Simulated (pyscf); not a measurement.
Elimination: `[CH3][CH]=[OH+]` → `[CH2]=[C]=[OH+]` + `[H][H]`

Gas phase, singlet surface, charge 1. Bonds broken: H2–C5, H3–C6. Bonds formed: H2–H3. Structures and frequencies: ωB97X-D3(BJ)/def2-SVP in PySCF.

Transition state (Å):

```xyz
8

O      0.4575     1.1307     0.2008
H      1.3444    -1.0291     0.5617
H      1.4011    -0.7040     1.2859
H      0.5714     1.1914    -0.7712
C      0.0480     0.0154     0.6219
C     -0.9292    -0.7387     1.0554
H     -1.9386    -0.3126     0.9713
H     -0.7855    -1.7386     1.4704
```

One imaginary mode, 553i cm⁻¹; descent along it reached the two sides named.

```tsv
bond	change	reactant side (Å)	saddle	product side
H2–C5	breaks	1.105	1.666	2.9
H3–C6	breaks	1.107	2.342	3.3
H2–H3	forms	2.548	0.796	0.761
```

Electronic energies relative to one relaxed conformer of the reactant (the reactant end of the descent relaxes to a slightly lower one), in kJ/mol:

```
level                   barrier  reaction energy  reverse barrier
----------------------  -------  ---------------  ---------------
ωB97X-D3(BJ)/def2-TZVP    308.4           +280.3             28.0
PBE/def2-TZVP             278.1           +260.9             17.2
r²SCAN/def2-TZVP          290.1           +268.8             21.3
B3LYP-D3(BJ)/def2-TZVP    291.0           +263.1             27.9
PBE0-D3(BJ)/def2-TZVP     300.2           +283.1             17.0
M06-2X/def2-TZVP          295.4           +266.9             28.4
ωB97M-D3(BJ)/def2-TZVP    299.4           +271.0             28.4
HF/def2-TZVP              343.5           +282.4             61.1
```

With ωB97M-D3(BJ)/def2-TZVP energies and thermal terms (ideal gas, 1 atm, RRHO with modes under 100 cm⁻¹ raised to 100, one conformer, R ln 2 for chiral ones without a mode under 150 cm⁻¹), in kJ/mol:

```json
[
 {"T (K)": "298", "ΔH‡": "274.6", "ΔG‡": "273.7", "ΔH": "+238.0", "ΔG": "+202.7"},
 {"T (K)": "600", "ΔH‡": "277.6", "ΔG‡": "271.6", "ΔH": "+244.0", "ΔG": "+164.3"},
 {"T (K)": "900", "ΔH‡": "279.4", "ΔG‡": "268.2", "ΔH": "+246.2", "ΔG": "+123.8"},
 {"T (K)": "1200", "ΔH‡": "279.7", "ΔG‡": "264.3", "ΔH": "+246.1", "ΔG": "+83.0"}
]
```

This saddle turned up in a search for another step; its sides and bond changes are read from the two ends of the descent. The same reactant also has a lower saddle with H₃C–CH=OH⁺ on both sides, which gives no new species (barrier +209.9 kJ/mol at ωB97M-D3(BJ)/def2-TZVP, against +299.4 kJ/mol here). H₂C=C=OH⁺ lies 170.1 kJ/mol over its isomer H₃C–C⁺=O (electronic energy, ωB97M-D3(BJ)/def2-TZVP). This is the saddle that the search found; another between the same sides may lie lower.
